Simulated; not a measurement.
The input, for the program:

```yaml
crystal:
  periodic: [false, false, false]
  atoms:
    - {symbol: N, position_ang: [-0.016881, 0.006045, 0.643903]}
    - {symbol: C, position_ang: [-0.008274, 0.014419, -0.719541]}
    - {symbol: H, position_ang: [0.204903, -0.850611, 1.123336]}
    - {symbol: H, position_ang: [0.288011, 0.759332, 1.141551]}
    - {symbol: H, position_ang: [-0.146633, -1.022604, -1.328823]}
    - {symbol: H, position_ang: [-0.013104, 0.858053, -1.309856]}
basis:
  gaussian: {orbitals: cc-pVDZ}
magnetization: {spin_polarized: true, initial_magnetization: 1}
hamiltonian: {pseudopotentials: {relativity: none}}
correlation: {method: mp2, electrons: valence}
output: {forces: true}
```

```sh
$ dft run in.yaml --threads 1 --pin off --events-out ev --progress --plain --max-ram 2393MiB
```

The program prints:

```
437 factors; integrals over basis functions are off by at most 1.3e-3 eV
mean field evaluation 1: about -2572.1094 eV, gradient 1.7e1 eV
mean field evaluation 2: about -2572.1933 eV, gradient 1.7e1 eV
mean field evaluation 4: about -2573.6171 eV, gradient 2.0e0 eV
mean field evaluation 8: about -2573.6629 eV, gradient 1.8e-1 eV
mean field evaluation 16: about -2573.6638 eV, gradient 2.5e-6 eV
mean field -2573.66379110 eV, -94.5803998310 hartree, gradient 2.5e-6 eV, S^2 0.764651; 0 other end points of the search recorded, 0 dependent functions left out
2 core orbitals not correlated: weight in the atoms' cores, before any rotation towards them, 1.000 or more for the frozen orbitals, at most 0.000 for the correlated occupied ones
reference -2573.66379110 eV, -94.5803998310 hartree; 7, 6 occupied and 39, 40 virtual orbitals, 437 factors
second order -8.04749558 eV of doubles, -0.00000000 eV of singles
the calculation of the forces begins
Total energy: -2581.71128669 eV, -94.8761398389 hartree
Atom 0 at    -0.016881     0.006045     0.643903 Å, force    -1.498361    -2.470745    -0.380297 eV/Å
Atom 1 at    -0.008274     0.014419    -0.719541 Å, force     0.012325    -5.159911    -1.887071 eV/Å
Atom 2 at     0.204903    -0.850611     1.123336 Å, force     0.092973    -0.376168    -0.123272 eV/Å
Atom 3 at     0.288011     0.759332     1.141551 Å, force     1.159457     2.933872     1.444756 eV/Å
Atom 4 at    -0.146633    -1.022604    -1.328823 Å, force     0.295981     2.617998     1.930207 eV/Å
Atom 5 at    -0.013104     0.858053    -1.309856 Å, force    -0.062374     2.454954    -0.984324 eV/Å
Dipole moment:     0.146387    -0.002532     0.248898 e Å
```

Forces (eV/Å):
```
N   -1.498 -2.471 -0.380
C    0.012 -5.160 -1.887
H    0.093 -0.376 -0.123
H    1.159  2.934  1.445
H    0.296  2.618  1.930
H   -0.062  2.455 -0.984
```

Ran on 1 thread of Arm Neoverse V1, shared host: 0.54 s wall, 0.09 GiB peak host memory.
